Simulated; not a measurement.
Job for the program: R-RI-MP2/aug-cc-pVTZ on C2H2 (SMILES C#C) with ghost functions, monomers drawn apart or pushed together. Files ending in .json are basis or fitting sets from the Basis Set Exchange.

Input:
```yaml
crystal:
  periodic: [false, false, false]
  atoms:
    - {symbol: C, position_ang: [0.73750248, -0.13074485, -0.66725467]}
    - {symbol: C, position_ang: [-0.43466452, 0.09780457, -0.75002764]}
    - {symbol: H, position_ang: [1.77855594, -0.33368749, -0.59542961]}
    - {symbol: H, position_ang: [-1.47549234, 0.30065028, -0.82532973]}
basis:
  gaussian:
    orbitals: aug-cc-pVTZ
    fitting: {mean_field: def2-universal-JKFIT, correlation: aug-cc-pVTZ-RIFIT.json}
    ghost_atoms:
      - {symbol: C, position_ang: [-0.18597473, 0.01911295, 4.10311596]}
      - {symbol: C, position_ang: [-0.27095477, 0.02765908, 5.29757351]}
      - {symbol: H, position_ang: [-0.11060345, 0.01138599, 3.04060118]}
      - {symbol: H, position_ang: [-0.34629263, 0.03493429, 6.35744402]}
magnetization: {spin_polarized: false}
correlation: {method: mp2, electrons: outside_noble_gas}
scf: {lower_state_search: off}
```

It printed:

```
WARN dft: RAYON_NUM_THREADS=1 ignored (pool sized by the plan → 1); use --threads N
Functional definition: HF
these checks for a lower state are left out or cut short: stability, starts, cluster_reference, orbital_swaps, neighbouring_geometries, increment
integrals: 0.22 GiB planned
372 factors; integrals over basis functions are off by at most 8.8e-1 eV
mean field: 0.39 GiB planned
mean field evaluation 1: about -2089.5649 eV, gradient 2.5e1 eV
mean field evaluation 2: about -2091.0229 eV, gradient 8.4e0 eV
mean field evaluation 4: about -2091.2120 eV, gradient 1.1e-1 eV
mean field evaluation 8: about -2091.2121 eV, gradient 2.7e-6 eV
mean field -2091.21214816 eV, -76.8506289703 hartree, gradient 2.7e-6 eV, S^2 0.000000; 0 other end points of the search recorded, 0 dependent functions left out
2 core orbitals not correlated
608 factors; their error is unknown
reference -2091.21214816 eV, -76.8506289703 hartree; 5, 5 occupied and 269, 269 virtual orbitals, 608 factors
second order -8.51751222 eV of doubles, -0.00000000 eV of singles
Total energy: -2099.72966038 eV, -77.1636417709 hartree
Checks for a lower state left out: stability, starts, cluster_reference, orbital_swaps, neighbouring_geometries, increment
```

Self-consistency was reached.

Cost: around 0.9 core-seconds (rough).
